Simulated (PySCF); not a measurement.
A series of substituents X on one scaffold: ethyl-X. Isolated molecules, 0 K electronic values unless said otherwise. One relaxed conformer stands for each flexible species; it need not be the lowest. Strings in code marks are SMILES.

The dipole moment from two functionals at the same geometries (B3LYP-D3(BJ)/def2-TZVP), both in PySCF: PBE-D3(BJ)/def2-TZVP and B3LYP-D3(BJ)/def2-TZVP. B3LYP has the VWN-RPA correlation part, as in Gaussian. 

```csv
species,PBE-D3(BJ)/def2-TZVP (D),B3LYP-D3(BJ)/def2-TZVP (D)
X = H,0.00,0.00
X = bromo (`CCBr`),2.15,2.21
X = cyano (`CCC#N`),4.04,4.11
X = ethynyl (`C#CCC`),0.86,0.83
X = isocyano (`[C-]#[N+]CC`),4.10,4.01
X = propynyl (`CC#CCC`),0.08,0.07
```

Over these rows, drawn at random from the members with no instability flagged (it was tested for open shells, ions and some series alone), PBE minus B3LYP-D3(BJ): mean 0.00 D, from -0.07 D to +0.10 D.
